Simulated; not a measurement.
Job for the program: R-PBE/def2-TZVPPD on CH2O (SMILES C=O) with ghost functions, monomers drawn apart or pushed together. Files ending in .json are basis or fitting sets from the Basis Set Exchange.

Input:
```yaml
crystal:
  periodic: [false, false, false]
  atoms:
    - {symbol: C, position_ang: [-0.36834080, 0.18367993, 4.29306278]}
    - {symbol: O, position_ang: [-0.45093370, -1.01296876, 4.23195031]}
    - {symbol: H, position_ang: [-1.26191736, 0.83143139, 4.35658294]}
    - {symbol: H, position_ang: [0.60614953, 0.70567899, 4.29335010]}
basis:
  gaussian:
    orbitals: def2-TZVPPD.json
    ghost_atoms:
      - {symbol: C, position_ang: [-0.54141864, -0.18690799, -0.15051109]}
      - {symbol: F, position_ang: [-0.44071388, 1.03880306, 0.51341912]}
      - {symbol: H, position_ang: [-0.57961257, -0.98034120, 0.59481929]}
      - {symbol: H, position_ang: [-1.45219744, -0.17877317, -0.74912557]}
      - {symbol: H, position_ang: [0.33353868, -0.30306221, -0.79000988]}
hamiltonian:
  xc: {name: PBE}
scf: {lower_state_search: off}
```

The log:

```
WARN dft: RAYON_NUM_THREADS=1 ignored (pool sized by the plan → 1); use --threads N
Functional definition: PBE
these checks for a lower state are left out or cut short: stability, starts, cluster_reference, orbital_swaps, neighbouring_geometries, increment
integrals: 0.11 GiB planned
980 factors; their error is unknown
mean field: 0.92 GiB planned
mean field evaluation 1: about -3109.5536 eV, gradient 4.6e1 eV
mean field evaluation 2: about -3094.8808 eV, gradient 9.7e1 eV
mean field evaluation 4: about -3113.5193 eV, gradient 4.6e0 eV
mean field evaluation 8: about -3113.5650 eV, gradient 2.2e-2 eV
mean field evaluation 16: about -3113.5511 eV, gradient 1.2e-5 eV
mean field -3113.55107468 eV, -114.4208915539 hartree, gradient 5.3e-7 eV, S^2 0.000000; 0 other end points of the search recorded, 0 dependent functions left out
reference -3113.55111538 eV, -114.4208930496 hartree; 8, 8 occupied and 231, 231 virtual orbitals, 980 factors
Total energy: -3113.55111538 eV, -114.4208930496 hartree
Checks for a lower state left out: stability, starts, cluster_reference, orbital_swaps, neighbouring_geometries, increment
```

Self-consistency was reached.

Cost: roughly 2.3 core-seconds.
